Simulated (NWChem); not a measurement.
A series in which one site is exchanged, each optimised at B3LYP/6-31G* with NWChem, gas phase unless a solvent is named. Pople sets run with spherical d functions. This build's default masses of Se (78.918 u) and Br (79.917 u) are each other's, which moves their modes by up to 0.6 %. Shieldings are non-relativistic GIAO values without spin-orbit effects.

A: FC(Cl)F (CHClF$_{2}$; site = Cl)
B: FC(F)F (CHF3; site = F)
C: FCF (CH₂F₂; site = H)
D: FC(F)Br (CHBrF₂; site = Br)

```tsv
quantity	A	B	C	D
static polarisability, B3LYP/def2-SVPD (bohr³)	31.5	18.7	[?]	39.1
13C shift against tetramethylsilane, KT2/pcSseg-1 (ppm)	130.9	126.4	[?]	135.2
13C shift against tetramethylsilane, PBE/pcSseg-1 (ppm)	136.0	131.3	[?]	140.4
```

### Question
Some entries are withheld; supply them.

### Answer

- static polarisability, B3LYP/def2-SVPD (bohr³), C: 17.7
- 13C shift against tetramethylsilane, KT2/pcSseg-1 (ppm), C: 115.4
- 13C shift against tetramethylsilane, PBE/pcSseg-1 (ppm), C: 119.6
